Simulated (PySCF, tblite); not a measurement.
Isomers of C3H5O (doublet state), one GFN2-xTB conformer each. Single-point energies are computed at B3LYP/pcH-1 (PySCF, gas phase, no added dispersion term), electronic only. GFN2-xTB treats the open shell by occupation alone, and not every SCF solution was tested for stability.

```tsv
SMILES	GFN2-xTB relative energy (kJ/mol)
[CH2][C@H]1CO1	68.2
C[C]1CO1	70.7
C[C@@H]1[CH]O1	81.5
C=C[CH]O	0.0
O[C]1CC1	85.4
```

Conformers: `[CH2:1][C@H:2]1[CH2:3][O:4]1` (doublet state) with H–C1–C2–C3 -40° and 144°; `[CH2:1]=[CH:2][CH:3][OH:4]` (doublet state) with C1–C2–C3–O4 180°, C2–C3–O4–H 0°; `[OH:1][C:2]1[CH2:3][CH2:4]1` (doublet state) with H–O1–C2–C3 -132°.

Q: What does B3LYP/pcH-1 give for the same structures?

A: 
| SMILES | B3LYP/pcH-1 E (Eh) | B3LYP/pcH-1 (kJ/mol) | GFN2-xTB (kJ/mol) | point group |
| --- | --- | --- | --- | --- |
| C=C[CH]O | -192.50326 | 0.0 | 0.0 | Cs |
| O[C]1CC1 | -192.45643 | 123.0 | 85.4 | – |
| [CH2][C@H]1CO1 | -192.45522 | 126.1 | 68.2 | C1 |
| C[C]1CO1 | -192.45418 | 128.9 | 70.7 | C1 |
| C[C@@H]1[CH]O1 | -192.45108 | 137.0 | 81.5 | C1 |

Both levels put the same isomer lowest; measured from each level's own lowest isomer, the values differ by up to 58.2 kJ/mol (C[C]1CO1: 70.7 against 128.9). As drawn, the lowest has an O–H bond, which the highest lacks; the highest has a three-membered ring, which the lowest lacks. Neighbours under 21 kJ/mol apart (O[C]1CC1 and [CH2][C@H]1CO1; [CH2][C@H]1CO1 and C[C]1CO1; C[C]1CO1 and C[C@@H]1[CH]O1) can change places with a better method, another conformer or zero-point energy.

Q: What happens when harmonic zero-point energies from GFN2-xTB frequencies are added?

A: 
```tsv
SMILES	ZPE (kJ/mol)	electronic (kJ/mol)	with ZPE (kJ/mol)
C=C[CH]O	182.4	0.0	0.0
O[C]1CC1	185.9	123.0	126.5
[CH2][C@H]1CO1	182.2	126.1	125.9
C[C]1CO1	186.2	128.9	132.6
C[C@@H]1[CH]O1	186.6	137.0	141.2
```

The zero-point energies span 4.4 kJ/mol. The lowest isomer stays, but the order above it changes.

Wall-clock times with 9 atoms in the input: PySCF (5 runs), 9 to 13 s each. They ran on one thread of Arm Neoverse V1 or Arm Neoverse V2. Each time covers all that its run computed. The hosts were shared, so the times are rough.
